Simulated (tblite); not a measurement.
# C3H8N2 (SMILES C/C=N\NC) at IPEA1-xTB

What is the vertical ionisation energy of C3H8N2 at IPEA1-xTB? 

Program for the calculation: tblite 0.8.0.

18 further runs of the same task are left out: 18 set aside as unsound or not needed.

### 1 The molecule

C3H8N2: 13 atoms, total charge 0, spin state singlet. SMILES: `C/C=N\NC`. The coordinates come from a GFN2-xTB relaxation. This is one conformer, not always the lowest.

Bond lengths: C1–C2 1.504 Å, C2–N3 1.267 Å, N3–N4 1.340 Å, N4–C5 1.441 Å, C1–H6 1.085 Å, C1–H7 1.092 Å, C1–H8 1.091 Å, C2–H9 1.079 Å, N4–H10 1.019 Å, C5–H11 1.097 Å, C5–H12 1.090 Å, C5–H13 1.087 Å. Some angles: C1–C2–N3 127.3°, C2–N3–N4 122.4°, N3–N4–C5 115.5°, C1–C2–H9 118.0°, N3–C2–H9 114.8°, C2–C1–H6 110.5°, C2–C1–H7 110.8°, C2–C1–H8 110.5°, N3–N4–H10 118.2°, C5–N4–H10 115.2°.

### 2 Energy and gradient at IPEA1-xTB

Input file xtb_job.py:

```python
import json
import numpy as np
from ase import Atom, Atoms
from tblite.ase import TBLite
from ase.units import kcal, mol as mol_
from ase.units import Debye

molecule = Atoms([
    Atom("C", (-1.432440, 1.240100, 0.784150)),
    Atom("C", (0.064360, 1.291740, 0.647860)),
    Atom("N", (0.826790, 0.378820, 0.211060)),
    Atom("N", (0.371980, -0.832440, -0.136300)),
    Atom("C", (1.240550, -1.599390, -0.993060)),
    Atom("H", (-1.822780, 2.216610, 1.053150)),
    Atom("H", (-1.896260, 0.926470, -0.153890)),
    Atom("H", (-1.720910, 0.523990, 1.555540)),
    Atom("H", (0.570380, 2.192300, 0.960910)),
    Atom("H", (-0.623980, -0.937230, -0.322930)),
    Atom("H", (1.139560, -1.335780, -2.052940)),
    Atom("H", (1.018270, -2.659030, -0.870660)),
    Atom("H", (2.264480, -1.406160, -0.682890)),
])
start = molecule.get_positions()

molecule.calc = TBLite(
    method="IPEA1-xTB",
    charge=0,
    accuracy=0.1,
    spin_polarization=1.0,
    verbosity=0,
)
print(f"Energy: {molecule.get_potential_energy() / (kcal / mol_):.6f} kcal/mol")
print(f"Dipole: {np.linalg.norm(molecule.get_dipole_moment()) / Debye:.4f} D")
print("Charges:", np.round(molecule.get_charges(), 4))
print("Forces (eV/angstrom):")
for a, F in zip(molecule, molecule.get_forces()):
    print(f"{a.symbol:<2} {F[0]:11.6f} {F[1]:11.6f} {F[2]:11.6f}")
json.dump(dict(energy=molecule.get_potential_energy(), forces=molecule.get_forces().tolist(), dipole=molecule.get_dipole_moment().tolist(), charges=molecule.get_charges().tolist(),
               symbols=molecule.get_chemical_symbols(), start=start.tolist(), final=molecule.positions.tolist()), open("results.json", "w"))
```

Command:

```bash
$ python xtb_job.py
```

The log of the run:

```text
Energy: -12135.500836 kcal/mol
Dipole: 2.8141 D
Charges: [-0.062   0.0411 -0.175  -0.1868 -0.0015  0.0258  0.0301  0.0347  0.0345
  0.175   0.0267  0.0275  0.0301]
Forces (eV/angstrom):
C     0.322074   -0.252045   -0.116353
C    -0.116055    0.238172    0.012876
N    -0.021518    0.243757   -0.024754
N    -0.253971   -0.841799   -0.028518
C     0.186712   -0.022620    0.063207
H    -0.025238    0.183038    0.060710
H     0.030026   -0.043522    0.016614
H    -0.008929   -0.057774    0.031907
H    -0.116111    0.234355    0.081555
H     0.058577    0.327162   -0.091094
H    -0.115042    0.107230    0.062496
H     0.002098   -0.004105   -0.003794
H     0.057376   -0.111849   -0.064852
```

It took 0.45 s on 1 thread of Intel Xeon at 2.50GHz (Skylake/Cascade Lake), shared host.

### 3 The doublet cation

Input file start.xyz:

```xyz
13

C     -1.432440     1.240100     0.784150
C      0.064360     1.291740     0.647860
N      0.826790     0.378820     0.211060
N      0.371980    -0.832440    -0.136300
C      1.240550    -1.599390    -0.993060
H     -1.822780     2.216610     1.053150
H     -1.896260     0.926470    -0.153890
H     -1.720910     0.523990     1.555540
H      0.570380     2.192300     0.960910
H     -0.623980    -0.937230    -0.322930
H      1.139560    -1.335780    -2.052940
H      1.018270    -2.659030    -0.870660
H      2.264480    -1.406160    -0.682890
```

Input file script.py:

```python
import json
import numpy as np
from tblite.interface import Calculator
from tblite.interface import symbols_to_numbers

symbols = list(map(str, np.loadtxt("start.xyz", skiprows=2, usecols=0, dtype=str, ndmin=1)))
numbers = np.array(symbols_to_numbers(symbols))
positions = np.loadtxt("start.xyz", skiprows=2, usecols=(1, 2, 3), ndmin=2) / 0.52917721

calc = Calculator("IPEA1-xTB", numbers, positions, charge=1, uhf=1)
calc.set("verbosity", 0)
calc.set("accuracy", 0.1)
calc.add("spin-polarization", 1.0)
result = calc.singlepoint()

print(f"total energy: {result.get('energy') * 27.211386:.8f} eV")
eps = np.atleast_2d(result.get("orbital-energies")) * 27.211386
occ = np.atleast_2d(result.get("orbital-occupations"))
filled = occ.sum(axis=0) if eps.shape[0] == 1 else occ[0]
homo = np.nonzero(filled > 0.5)[0].max()
print(f"HOMO {eps[0, homo]:.4f} eV")
if homo + 1 < eps.shape[1]:
    print(f"LUMO {eps[0, homo + 1]:.4f} eV, gap {eps[0, homo + 1] - eps[0, homo]:.4f} eV")
mu = result.get("dipole") * 2.541746
print(f"dipole: {np.linalg.norm(mu):.4f} D, components " + " ".join(f"{c:.4f}" for c in mu))
q = result.get("charges")
g = result.get("gradient")
print("atom     charge      dE/dx        dE/dy        dE/dz   (Eh/bohr)")
for i, s in enumerate(symbols):
    print(f"{s:<2}{i + 1:<3} {q[i]:9.4f} {g[i, 0]:12.7f} {g[i, 1]:12.7f} {g[i, 2]:12.7f}")
print(f"gradient norm {np.linalg.norm(g):.6f} Eh/bohr")
out = {k: np.asarray(result.get(k)).tolist() for k in ("energy", "gradient", "charges", "dipole", "orbital-energies", "orbital-occupations")}
out.update(symbols=symbols, positions=(positions * 0.529177210903).tolist())
json.dump(out, open("results.json", "w"))
```

Command:

```bash
$ python script.py
```

The log of the run:

```text
total energy: -512.93845883 eV
HOMO -16.4526 eV
LUMO -11.1117 eV, gap 5.3409 eV
dipole: 2.1198 D, components -1.5244 -1.1162 -0.9611
atom     charge      dE/dx        dE/dy        dE/dz   (Eh/bohr)
C 1     -0.0504   -0.0192668   -0.0022959    0.0043547
C 2      0.1301    0.0491862   -0.0245126   -0.0181077
N 3     -0.0781   -0.0151246    0.0632668    0.0125317
N 4     -0.0087   -0.0205193   -0.0336202    0.0417633
C 5      0.0169   -0.0013411    0.0028278   -0.0272759
H 6      0.0824   -0.0009011   -0.0028667   -0.0018224
H 7      0.0912   -0.0016037    0.0026905   -0.0011904
H 8      0.1042   -0.0014011    0.0019244    0.0004592
H 9      0.1217    0.0006469   -0.0043098    0.0010099
H 10     0.2480    0.0016450    0.0012802   -0.0110271
H 11     0.1334    0.0068799   -0.0038696   -0.0059306
H 12     0.1090    0.0032346   -0.0000203    0.0024524
H 13     0.1004   -0.0014349   -0.0004947    0.0027830
gradient norm 0.111717 Eh/bohr
```

It took 0.48 s on 1 thread of Intel Xeon at 2.50GHz (Skylake/Cascade Lake), shared host.

### 4 Results

At IPEA1-xTB:

```
                                             quantity         value
                         singlet C3H8N2: total energy  -19.33915 Eh
                        singlet C3H8N2: dipole moment        2.81 D
             singlet C3H8N2: largest force on an atom    0.880 eV/Å
                         doublet cation: total energy  -18.85014 Eh
doublet cation: HOMO energy (as the program lists it)     -16.45 eV
doublet cation: LUMO energy (as the program lists it)     -11.11 eV
             doublet cation: largest force on an atom    3.406 eV/Å
   vertical ionisation energy (to the doublet cation)     13.307 eV
```

The vertical ionisation energy comes to 13.31 eV (1284 kJ/mol). The largest force (singlet C3H8N2) is 0.88 eV/Å: the shape isn't a stationary point for this species at this level. xTB total energies overstate such differences by several eV unless an empirical shift is taken off; none is applied here. Mulliken charges (doublet cation) run from -0.08 on N3 to +0.25 on H10.
